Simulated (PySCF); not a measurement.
# Basis-set dependence of population analyses: `CC(C)[N+](=O)[O-]`

Species: C3H7NO2.
Atom-mapped SMILES: `[CH3:1][CH:2]([CH3:3])[N+:4](=[O:5])[O-:6]` (hydrogens: H7, H8, H9 on C1; H10 on C2; H11, H12, H13 on C3)

PBE0 throughout (PySCF), one geometry, spherical d and f functions. Isolated species at its PBE0-D3(BJ)/def2-SVP geometry (one conformer only). Atoms taken as equivalent share a column and are averaged.

Mulliken charges (e):

```csv
basis,functions,C1/C3,C2,N4,O5/O6,H7 (×6),H10
pcSseg-0,68,-0.595,-0.227,+0.213,-0.308,+0.256,+0.284
cc-pVDZ,119,-0.042,-0.069,+0.237,-0.253,+0.062,+0.047
aug-cc-pVDZ,201,+0.789,-0.114,+0.750,-0.683,-0.072,-0.419
cc-pVTZ,278,-0.281,-0.028,+0.344,-0.269,+0.112,+0.117
IGLO-III,280,-0.400,-0.051,+0.244,-0.203,+0.139,+0.182
pcSseg-2,314,-0.073,+0.058,+0.365,-0.319,+0.050,+0.059
```

IAO charges (e):

```csv
basis,functions,C1/C3,C2,N4,O5/O6,H7 (×6),H10
pcSseg-0,68,-0.430,-0.060,+0.485,-0.347,+0.160,+0.172
cc-pVDZ,119,-0.421,-0.040,+0.562,-0.380,+0.153,+0.161
aug-cc-pVDZ,201,-0.430,-0.040,+0.577,-0.393,+0.157,+0.166
cc-pVTZ,278,-0.433,-0.041,+0.578,-0.392,+0.158,+0.166
IGLO-III,280,-0.433,-0.041,+0.576,-0.393,+0.158,+0.167
pcSseg-2,314,-0.432,-0.042,+0.578,-0.394,+0.158,+0.166
```

Hirshfeld charges (e):

| basis | functions | C1/C3 | C2 | N4 | O5/O6 | H7 (×6) | H10 |
| --- | --- | --- | --- | --- | --- | --- | --- |
| pcSseg-0 | 68 | -0.105 | +0.036 | +0.267 | -0.202 | +0.045 | +0.041 |
| cc-pVDZ | 119 | -0.111 | +0.024 | +0.256 | -0.191 | +0.047 | +0.045 |
| aug-cc-pVDZ | 201 | -0.121 | +0.013 | +0.229 | -0.184 | +0.053 | +0.054 |
| cc-pVTZ | 278 | -0.118 | +0.018 | +0.239 | -0.187 | +0.051 | +0.051 |
| IGLO-III | 280 | -0.121 | +0.014 | +0.228 | -0.185 | +0.053 | +0.054 |
| pcSseg-2 | 314 | -0.122 | +0.015 | +0.231 | -0.187 | +0.053 | +0.054 |

Some averages cover members that differ in this geometry, most widely: H7 (×6), Mulliken in aug-cc-pVDZ -0.123 to -0.017; H7 (×6), Mulliken in IGLO-III +0.126 to +0.152 e.

**Question.** Which scheme is steadiest as the basis changes?

**Answer.** Largest range over the bases for any column: Hirshfeld 0.04 e, IAO 0.09 e, Mulliken 1.38 e. Hirshfeld charges move least and Mulliken charges most, counted in e.

**Question.** How much do the charges still move between the two largest bases, IGLO-III and pcSseg-2?

**Answer.** At most, over all atoms: Mulliken 0.329 e, IAO 0.002 e, Hirshfeld 0.003 e.

**Question.** What do the same runs give for the total energy, the frontier levels and the dipole moment?

**Answer.** 
```tsv
basis	energy (Eh)	HOMO (eV)	LUMO (eV)	μ (D)
pcSseg-0	-322.4883	-8.49	-1.78	4.01
cc-pVDZ	-323.3102	-8.22	-1.27	3.57
aug-cc-pVDZ	-323.3371	-8.57	-1.70	3.81
cc-pVTZ	-323.4052	-8.47	-1.51	3.65
IGLO-III	-323.4221	-8.57	-1.68	3.79
pcSseg-2	-323.4163	-8.59	-1.68	3.85
```

The dipole is fixed by the density alone, so its range of 0.44 D shows that the density itself changes with the basis, not only its division among atoms.

Wall-clock times with 13 atoms in the input: PBE0/pcSseg-0 NMR shielding, 4.9 s; PBE0/cc-pVDZ NMR shielding, 9.4 s; PBE0/aug-cc-pVDZ NMR shielding, 19 s; PBE0/cc-pVTZ NMR shielding, 31 s; PBE0/IGLO-III NMR shielding, 31 s; PBE0/pcSseg-2 NMR shielding, 41 s. They ran on one thread of Arm Neoverse V1. The times give a sense of scale, and aren't a controlled comparison. The hosts were shared with other jobs.
